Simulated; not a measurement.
Input (CAM-B3LYP/def2-TZVPD):

Input:
```yaml
crystal:
  periodic: [false, false, false]
  atoms:
    - {symbol: C, position_ang: [0.89987723, -0.63980222, 0.00820165]}
    - {symbol: C, position_ang: [2.37731719, -0.24900855, 0.01729122]}
    - {symbol: C, position_ang: [0.00782472, 0.58561474, -0.00172371]}
    - {symbol: H, position_ang: [0.66398392, -1.24623472, 0.88519130]}
    - {symbol: H, position_ang: [0.67618002, -1.25155889, -0.86828578]}
    - {symbol: H, position_ang: [3.01152601, -1.13632650, 0.02439659]}
    - {symbol: Cl, position_ang: [-1.74447778, 0.13955873, -0.01255726]}
    - {symbol: H, position_ang: [2.63841844, 0.33933707, -0.86522713]}
    - {symbol: H, position_ang: [2.62614223, 0.34469621, 0.89976719]}
    - {symbol: H, position_ang: [0.15871891, 1.20107121, 0.88308760]}
    - {symbol: H, position_ang: [0.17103800, 1.19569335, -0.88807143]}
basis:
  gaussian:
    orbitals: def2-TZVPD
hamiltonian:
  xc: {name: CAM-B3LYP}
magnetization: {spin_polarized: true, initial_magnetization: 2}
```

End of the output:

```
WARN dft: RAYON_NUM_THREADS=4 ignored (pool sized by the plan → 4); use --threads N
Functional definition: CAM-B3LYP
integrals: 0.16 GiB planned
1175 factors; their error is unknown
integrals: 0.20 GiB planned
527 factors; integrals over basis functions are off by at most 3.0e-5 eV
mean field: 2.24 GiB planned
mean field evaluation 1: about -15733.5333 eV, gradient 4.2e1 eV
mean field evaluation 2: about -15719.4986 eV, gradient 6.1e1 eV
mean field evaluation 4: about -15741.5531 eV, gradient 4.7e0 eV
mean field evaluation 8: about -15741.6930 eV, gradient 1.8e-1 eV
mean field evaluation 16: about -15741.6824 eV, gradient 1.6e-3 eV
mean field evaluation 32: about -15741.6622 eV, gradient 1.1e-1 eV
mean field -15741.68234572 eV, -578.4961561098 hartree, gradient 9.4e-6 eV, S^2 2.005933; 3 other end points of the search recorded, 0 dependent functions left out
reference -15741.68249463 eV, -578.4961615821 hartree; 22, 20 occupied and 198, 200 virtual orbitals, 1175 factors
Total energy: -15741.68249463 eV, -578.4961615821 hartree
```
